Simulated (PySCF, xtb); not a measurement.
Homolysis of single bonds, series silaethenyl-X. Isolated molecules, 0 K electronic values unless said otherwise. One relaxed conformer stands for each flexible species; it need not be the lowest. Strings in code marks are SMILES. In the def2 sets, heavy atoms carry core potentials. Quantity: homolytic bond dissociation enthalpy at 298 K (no spin–orbit term). Thermal and zero-point terms are GFN2-xTB rigid-rotor harmonic values (xtb). Level 1: PBE-D3(BJ)/def2-TZVP // PBE0-D3(BJ)/def2-TZVP (PySCF). Level 2: PBE0-D3(BJ)/def2-TZVP (PySCF).

| case | level 1 (kcal/mol) | level 2 (kcal/mol) |
|---|---|---|
| C–C bond of `C=[SiH]C(C)C` (C–Si–C–C torsion 1°), giving `C=[SiH][CH]C` (C–Si–C–C torsion 0°) and `[CH3]` | 72.6 | 72.6 |
| Si–C bond of `C=[SiH]C(C)C` (C–Si–C–C torsion 1°), giving `C=[SiH]` and `C[CH]C` | 76.8 | 77.5 |
| Si–C bond of `C=[SiH]C(=O)O` (C–Si–C–O torsion 0°, Si–C–O–H torsion -180°), giving `C=[SiH]` and `O=[C]O` (O–C–O–H torsion 0°) | 79.3 | 79.2 |
| Si–C bond of `C=[SiH]CC` (C–Si–C–C torsion 1°), giving `C=[SiH]` and `[CH2]C` | 81.5 | 81.8 |
| Si–S bond of `C=[SiH]SC` (C–Si–S–C torsion 0°), giving `C=[SiH]` and `C[S]` | 85.7 | 85.7 |
| Si–Cl bond of `C=[SiH]Cl`, giving `C=[SiH]` and `[Cl]` | 108.1 | withheld |
| Si–O bond of `C=[SiH]O` (C–Si–O–H torsion 0°), giving `C=[SiH]` and `[OH]` | 122.0 | 120.1 |
| Si–F bond of `C=[SiH]F`, giving `C=[SiH]` and `[F]` | 147.6 | 143.2 |

Problem. Fit level 2 = a + b·x to the 7 complete rows by least squares, with x = level 1 in kcal/mol. Give a, b and the rms residual, and predict the withheld value.

Solution. Means of the 7 rows: x̄ = 95.071, ȳ = 94.3 kcal/mol. Σ(x − x̄)² = 4844 and Σ(x − x̄)(y − ȳ) = 4546.4, so b = 0.939 and a = ȳ − b·x̄ = 5.03 kcal/mol. The rms residual is 0.40 kcal/mol. At x = 108.1 the line gives 106.5 kcal/mol. The run for Si–Cl bond of `C=[SiH]Cl`, giving `C=[SiH]` and `[Cl]` gave 107.3 kcal/mol, so the line is off by 0.8 kcal/mol, within twice the rms residual.

Codes: PySCF, xtb.
